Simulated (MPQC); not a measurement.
# [C3H3]− (SMILES C#C[CH2-]) at 3 levels

Aim: a comparison of 3 runs (PBE0/pc-0-aug, MP2/MIDI (Huzinaga), MP2/6-31G**) of [C3H3]−. 

Program for the calculation: MPQC 2.3.1.

6 further runs of the same task are left out: 2 that didn't finish, 4 set aside as unsound or not needed.

### 1 The molecule

The species is [C3H3]− (6 atoms), meant as a singlet with charge -1. As SMILES, `C#C[CH2-]`. The coordinates come from a GFN2-xTB relaxation.

Bond lengths: C1–C2 1.255 Å, C2–C3 1.343 Å, C1–H4 1.091 Å, C3–H5 1.092 Å, C3–H6 1.091 Å. Angles: C1–C2–C3 164.4°, C2–C1–H4 129.2°, C2–C3–H5 122.3°, C2–C3–H6 122.4°, H5–C3–H6 115.2°.

### 2 Energy and forces at PBE0/pc-0-aug (run 1)

The input, job.in:

```
molecule<Molecule>: (
  symmetry = auto
  unit = angstrom
  { atoms geometry } = {
    C  [ -1.120160      -0.982420      -0.458390 ]
    C  [ -0.252910      -0.138410      -0.126320 ]
    C  [ 0.818480       0.476380       0.400200 ]
    H  [ -2.013560      -0.849860      -1.070370 ]
    H  [ 1.769820       0.549390      -0.130810 ]
    H  [ 0.798330       0.944930       1.385710 ]
  }
)
basis<GaussianBasisSet>: (
  name = "pc-0-aug"
  molecule = $:molecule
  puream = yes
)
mpqc: (
  checkpoint = no
  savestate = no
  restart = no
  do_energy = yes
  do_gradient = yes
  optimize = no
  mole<CLKS>: (
    molecule = $:molecule
    basis = $:basis
    total_charge = -1
    memory = 1000000000
    print_evals = yes
    print_npa = yes
    maxiter = 80
    functional<SumDenFunctional>: (
      a0 = 0.25
      coefs = [ 0.75 1 ]
      funcs: [ <PBEXFunctional>: () <PBECFunctional>: () ]
    )
    integrator<RadialAngularIntegrator>: ( grid = fine )
    guess_wavefunction<CLHF>: (
      molecule = $:molecule
      total_charge = -1
      memory = 1000000000
      value_accuracy = 1e-3
      basis<GaussianBasisSet>: (
        name = "STO-3G"
        molecule = $:molecule
      )
    )
  )
)
```

Command:

```console
$ mpqc -o job.out job.in
```

What it wrote:

```text
MPQC: Massively Parallel Quantum Chemistry
[...]
      CLSCF::init: total charge = -1
[...]
      nbasis = 18
[...]
      iter     1 energy = -113.2651268601 delta = 3.90965e-01
[...]
  Integrated electron density error = -0.000134524244
  iter     1 energy = -115.2735728770 delta = 1.10999e-01
  Integrated electron density error = 0.000204282326
  iter     2 energy = -115.5026600105 delta = 6.08351e-02
[...]
  Integrated electron density error = 0.000000937325
  iter    21 energy = -115.5954287710 delta = 1.38533e-07
  Integrated electron density error = 0.000000937354
  iter    22 energy = -115.5954287709 delta = 7.45494e-08
  Integrated electron density error = 0.000000937351
  iter    23 energy = -115.5954287709 delta = 1.17345e-08
[...]
  LUMO is    12   A =   0.127154
  total scf energy = -115.5954287709
[...]
  Integrated electron density error = 0.000000959839
  Total Gradient:
[...]
Value of the MolecularEnergy: -115.5954287709
  Gradient of the MolecularEnergy:
      1    0.0368250237
      2    0.0239842696
      3    0.0176516563
      4   -0.0203544904
      5   -0.0001669855
      6   -0.0132332264
      7   -0.0193142974
      8   -0.0220115665
      9   -0.0061268392
     10    0.0023386670
     11   -0.0008728052
     12    0.0015246991
[...]
        symmetry = c1
[...]
```

It took 53 s on 1 thread of Intel Xeon at 2.50GHz (Skylake/Cascade Lake), shared host; peak memory 0.31 GiB.

### 3 Energy and gradient at MP2/MIDI (Huzinaga) (run 2)

The input, run.in:

```
% C3H3
molecule<Molecule>: (
  symmetry = auto
  unit = angstrom
  { atoms geometry } = {
    C  [ -1.120160 -0.982420 -0.458390 ]
    C  [ -0.252910 -0.138410 -0.126320 ]
    C  [ 0.818480 0.476380 0.400200 ]
    H  [ -2.013560 -0.849860 -1.070370 ]
    H  [ 1.769820 0.549390 -0.130810 ]
    H  [ 0.798330 0.944930 1.385710 ]
  }
)
basis<GaussianBasisSet>: (
  name = "MIDI (Huzinaga)"
  molecule = $:molecule
  puream = yes
)
mpqc: (
  checkpoint = no
  savestate = no
  restart = no
  do_energy = yes
  do_gradient = yes
  optimize = no
  mole<MBPT2>: (
    molecule = $:molecule
    basis = $:basis
    memory = 1000000000
    method = mp
    nfzc = 3
    reference<CLHF>: (
      molecule = $:molecule
      basis = $:basis
      total_charge = -1
      memory = 1000000000
      print_evals = yes
      maxiter = 60
      guess_wavefunction<ExtendedHuckelWfn>: (
        molecule = $:molecule
        total_charge = -1
        multiplicity = 1
        basis<GaussianBasisSet>: (
          name = "STO-3G"
          molecule = $:molecule
        )
      )
    )
  )
)
```

Command:

```console
$ mpqc run.in > run.out
```

What it wrote:

```text
MPQC: Massively Parallel Quantum Chemistry
[...]
  CLSCF::init: total charge = -1
[...]
  nbasis = 33
[...]
  iter     1 energy = -113.6018580278 delta = 1.78028e-01
[...]
  LUMO is    12   A =   0.436513
  total scf energy = -114.5100757096
[...]
  MP2 correlation energy [au]:         -0.265853051373
  MP2 energy [au]:                   -114.775928761008
[...]
Value of the MolecularEnergy: -114.7759287610
  Gradient of the MolecularEnergy:
      1    0.0377222141
      2    0.0344435607
      3    0.0154682204
      4   -0.0177415794
      5   -0.0076186935
      6   -0.0095917995
      7   -0.0225870223
      8   -0.0212612184
      9   -0.0084258296
     10    0.0046409053
     11   -0.0031114194
     12    0.0035892191
[...]
        symmetry = c1
[...]
```

It took 4.5 s on 1 thread of Intel Xeon at 2.50GHz (Skylake/Cascade Lake), shared host.

### 4 Energy and forces at MP2/6-31G(d,p) (spherical functions) (run 3)

The input, input.in:

```
molecule<Molecule>: (
   symmetry = auto
   unit = angstrom
   { atoms geometry } = {
      C  [ -1.120160 -0.982420 -0.458390 ]
      C  [ -0.252910 -0.138410 -0.126320 ]
      C  [ 0.818480 0.476380 0.400200 ]
      H  [ -2.013560 -0.849860 -1.070370 ]
      H  [ 1.769820 0.549390 -0.130810 ]
      H  [ 0.798330 0.944930 1.385710 ]
   }
)
basis<GaussianBasisSet>: (
   name = "6-31G**"
   molecule = $:molecule
   puream = yes
)
mpqc: (
   checkpoint = no
   savestate = no
   restart = no
   do_energy = yes
   do_gradient = yes
   optimize = no
   mole<MBPT2>: (
      molecule = $:molecule
      basis = $:basis
      memory = 1000000000
      method = mp
      nfzc = 0
      reference<CLHF>: (
         molecule = $:molecule
         basis = $:basis
         total_charge = -1
         memory = 1000000000
         print_evals = yes
         maxiter = 80
         guess_wavefunction<CLHF>: (
            molecule = $:molecule
            total_charge = -1
            memory = 1000000000
            value_accuracy = 1e-3
            basis<GaussianBasisSet>: (
               name = "STO-2G"
               molecule = $:molecule
            )
         )
      )
   )
)
```

Command:

```console
$ mpqc input.in > input.out
```

What it wrote:

```text
MPQC: Massively Parallel Quantum Chemistry
[...]
      CLSCF::init: total charge = -1
[...]
      nbasis = 18
[...]
      iter     1 energy = -109.8590004960 delta = 3.90064e-01
[...]
  LUMO is    12   A =   0.442243
  total scf energy = -115.2042617529
[...]
  MP2 correlation energy [au]:         -0.406291451162
  MP2 energy [au]:                   -115.610553204037
[...]
Value of the MolecularEnergy: -115.6105532040
  Gradient of the MolecularEnergy:
      1    0.0375528480
      2    0.0235093037
      3    0.0182832907
      4   -0.0178035153
      5   -0.0023840062
      6   -0.0110350286
      7   -0.0222090305
      8   -0.0204459285
      9   -0.0083964851
     10   -0.0035681419
     11   -0.0017449527
     12   -0.0020627996
[...]
        symmetry = c1
[...]
```

Run time: 13 s. Hardware: 1 thread of Intel Xeon at 2.50GHz (Skylake/Cascade Lake), shared host.

### 5 Overview of the runs

```csv
run,level,starting guess,integration grid,energy (Eh),HOMO energy (eV),LUMO energy (eV),HOMO–LUMO gap (eV),wall time
1,PBE0/pc-0-aug,STO-3G,fine,-115.595429,0.75,3.46,2.71,53 s
2,MP2/MIDI (Huzinaga),huckel STO-3G,–,-114.775929,-0.53,11.88,12.41,4.5 s
3,MP2/6-31G** (spherical functions),STO-2G,–,-115.610553,-0.68,12.03,12.72,13 s
```

### 6 Results

| quantity | value |
| --- | --- |
| run 3: total energy | -115.61055 Eh |
| run 3: HOMO energy (Hartree–Fock orbitals) | -0.68 eV |
| run 3: LUMO energy (Hartree–Fock orbitals) | 12.03 eV |
| run 3: HOMO–LUMO gap (to an unbound level, set by the basis) | 12.72 eV |
| run 3: correlation energy | -406.3 mEh |
| run 3: largest force on an atom | 2.465 eV/Å |

In run 1 the HOMO lies above zero, so the outermost electron may be held by the basis alone. All runs together took 70 s, the longest 53 s.
